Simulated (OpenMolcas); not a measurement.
# doublet [SiCl2]+ at 3 levels

Aim: a comparison of 3 runs (UB3LYP/STO-3G, ROMP2/STO-3G, ROCCSD/STO-3G) of doublet [SiCl2]+. 

The calculation is run with OpenMolcas 26.06.

## Step 1: The structure to begin with

[SiCl2]+: 3 atoms, total charge +1, spin state doublet. SMILES of the parent species: `Cl[Si]Cl`. The shape is that of a GFN2-xTB optimisation. That shape belongs to the parent species and isn't relaxed for this state.

Bond lengths: Si1–Cl2 2.052 Å, Si1–Cl3 2.052 Å. Angles: Cl2–Si1–Cl3 101.1°.

## Step 2: The energy at UB3LYP/STO-3G (run 1)

Input file coord.xyz:

```xyz
3

Si     0.005140    -0.006950    -0.869340
Cl     1.581630    -0.018940     0.444080
Cl    -1.586770     0.025890     0.425270
```

Input file calc.inp:

```
* Cl2Si Kohn-Sham DFT
>>> EXPORT MOLCAS_PRINT=2

&GATEWAY
  BasLib
  $CurrDir
  Coord
  coord.xyz
  Basis
  STO-3G
  Group
  NoSym

&SEWARD
  GridInput
  Grid=UltraFine
  End of Grid

&SCF
  UHF
  Charge
  1
  Spin
  2
  KSDFT
  B3LYP
  Thresholds
  1e-10 1e-07 1e-07 1e-05
  PrOrbitals
  1 1
```

The basis set STO-3G is read from a file made from the Basis Set Exchange's data (not shown).

On the command line:

```bash
$ export MOLCAS_MEM=1860
$ pymolcas calc.inp > calc.log
```

The program printed:

```text
--- Start Module: gateway ---
[...]
--- Stop Module: gateway /rc=_RC_ALL_IS_WELL_ ---
--- Start Module: seward ---
[...]
      Basis functions           27
--- Stop Module: seward /rc=_RC_ALL_IS_WELL_ ---
--- Start Module: scf ---
[...]
       Convergence after  17 Iterations
[...]
::    Total KS-DFT energy                           -1196.2541974923
[...]
      Total spin, S                                     0.5020059553
[...]
      Total electronic charge=   47.000000
      Total            charge=    1.000000
[...]
      Dipole Moment (debye):
      Origin of the operator (angstrom)=   -0.0004    0.0005    0.0621
                   X=  2.4625E-02               Y= -3.3112E-02               Z= -4.1416E+00           Total=  4.1418E+00
      Center of Charge (angstrom)
[...]
--- Stop Module: scf /rc=_RC_ALL_IS_WELL_ ---
[...]
```

Wall time 3.9 s (1 thread of Intel Xeon 6975P-C (Granite Rapids), shared host); peak memory 0.37 GiB.

## Step 3: A single-point energy at ROMP2/STO-3G (run 2)

coord.xyz is that of step 2.

Input file calc.input:

```
* Cl2Si ROMP2

&gateway
  baslib=$CurrDir
  coord=coord.xyz
  basis=STO-3G
  group=NoSym

&seward

&scf
  uhf
  charge=1
  spin=2
  thresholds=1e-10 1e-07 1e-07 1e-05
  prorbitals=1 1

&rasscf
  fileorb=$Project.UnaOrb
  spin=2
  nactel=1 0 0
  inactive=23
  ras2=1
  outorbitals=Canonical
  orblisting=Nothing

&caspt2
  ipea=0.0
  frozen=15
```

The basis set STO-3G is read from a file made from the Basis Set Exchange's data (not shown).

On the command line:

```bash
$ export MOLCAS_MEM=1860
$ pymolcas calc.input > calc.log
```

The program printed:

```text
--- Start Module: gateway ---
[...]
--- Stop Module: gateway /rc=_RC_ALL_IS_WELL_ ---
[...]
      Basis functions           27
[...]
       Convergence after  18 Iterations
[...]
::    Total SCF energy                              -1194.5519023868
[...]
      Total spin, S                                     0.5090781309
[...]
--- Start Module: rasscf ---
[...]
      Number of active orbitals                  1
[...]
      Spin quantum number                      0.5
[...]
      Active orbitals                            1
[...]
      Number of CSFs                             1
[...]
      Number of root(s) required                 1
[...]
      Convergence after 11 iterations
[...]
      printout of CI-coefficients larger than  0.05 for root  1
      energy=   -1194.548570
      conf/sym  1     Coeff  Weight
             1  u   1.00000 1.00000
      Natural orbitals and occupation numbers for root  1
      sym 1:   1.000000
      ************************************************************************************************************************
      *                                                    Final results                                                     *
[...]
::    RASSCF root number  1 Total energy:  -1194.54856963
[...]
      Total electronic charge=   47.000000
      Total            charge=    1.000000
[...]
      Dipole Moment (debye):
      Origin of the operator (angstrom)=   -0.0004    0.0005    0.0621
                   X=  3.3435E-02               Y= -4.5007E-02               Z= -5.6294E+00           Total=  5.6297E+00
      Center of Charge (angstrom)
[...]
--- Stop Module: rasscf /rc=_RC_ALL_IS_WELL_ ---
--- Start Module: caspt2 ---
[...]
 ###    WARNING: User changed nr of frozen orbitals.                         ###
 ###############################################################################
[...]
      E2 (Variational):          -0.0537807011
      Total energy:           -1194.6023503279
[...]
      Reference weight:           0.95692
[...]
::    CASPT2 Root  1     Total energy:  -1194.60235033
[...]
--- Stop Module: caspt2 /rc=_RC_ALL_IS_WELL_ ---
[...]
```

Run time: 2 s. Hardware: 1 thread of Intel Xeon 6975P-C (Granite Rapids), shared host; peak memory 0.36 GiB.

## Step 4: The energy at ROCCSD/STO-3G (run 3)

coord.xyz is that of step 3.

Input file calc.input:

```
* Cl2Si CCSD
&GATEWAY
BASLIB=$CurrDir
COORD=coord.xyz
BASIS=STO-3G
GROUP=NoSym
&SEWARD
&SCF
UHF
CHARGE=1
SPIN=2
THRESHOLDS=1e-10 1e-07 1e-07 1e-05
PRORBITALS=1 1
&RASSCF
FILEORB=$Project.UnaOrb
SPIN=2
NACTEL=1 0 0
INACTIVE=23
RAS2=1
OUTORBITALS=Canonical
ORBLISTING=Nothing
&MOTRA
JOBIPH
FROZEN=15
&CCSDT
CCSD
ITERATIONS=80
ACCURACY=1e-08
EXTRAPOLATION=5 4
```

The basis set STO-3G is read from a file made from the Basis Set Exchange's data (not shown).

On the command line:

```bash
$ export MOLCAS_MEM=1860
$ pymolcas calc.input > calc.log
```

The program printed:

```text
--- Start Module: gateway ---
[...]
--- Stop Module: gateway /rc=_RC_ALL_IS_WELL_ ---
[...]
      Basis functions           27
[...]
       Convergence after  18 Iterations
[...]
::    Total SCF energy                              -1194.5519023868
[...]
      Total spin, S                                     0.5090781309
[...]
      Number of active orbitals                  1
[...]
      Spin quantum number                      0.5
[...]
      Active orbitals                            1
[...]
      Number of CSFs                             1
[...]
      Number of root(s) required                 1
[...]
      Convergence after 11 iterations
[...]
      printout of CI-coefficients larger than  0.05 for root  1
      energy=   -1194.548570
      conf/sym  1     Coeff  Weight
             1  u   1.00000 1.00000
      Natural orbitals and occupation numbers for root  1
      sym 1:   1.000000
      ************************************************************************************************************************
      *                                                    Final results                                                     *
[...]
::    RASSCF root number  1 Total energy:  -1194.54856963
[...]
      Total electronic charge=   47.000000
      Total            charge=    1.000000
[...]
      Dipole Moment (debye):
      Origin of the operator (angstrom)=   -0.0004    0.0005    0.0621
                   X=  3.3435E-02               Y= -4.5007E-02               Z= -5.6294E+00           Total=  5.6297E+00
      Center of Charge (angstrom)
[...]
--- Start Module: motra ---
[...]
      *** WARNING: Default frozen orbitals is overwritten by user input.
      *** Default values:  12
[...]
--- Stop Module: motra /rc=_RC_ALL_IS_WELL_ ---
--- Start Module: ccsdt ---
[...]
      Convergence after                    19  Iterations
      Total energy (diff) :   -1194.61402425      -0.00000001
[...]
--- Stop Module: ccsdt /rc=_RC_ALL_IS_WELL_ ---
[...]
```

It took 2.3 s on 1 thread of Intel Xeon 6975P-C (Granite Rapids), shared host; peak memory 0.37 GiB.

## Step 5: Overview of the runs

```csv
run,level,integration grid,frozen core orbitals,energy (Eh),wall time
1,UB3LYP/STO-3G,UltraFine,–,-1196.254197,3.9 s
2,ROMP2/STO-3G,–,15,-1194.602350,2 s
3,ROCCSD/STO-3G,–,15,-1194.614024,2.3 s
```

## Step 6: Results

```
           quantity           value
run 3: total energy  -1194.61402 Eh
```

In runs 1, 2, 3 the basis is minimal, so the values are rough. All runs together took 8.2 s, the longest 3.9 s.
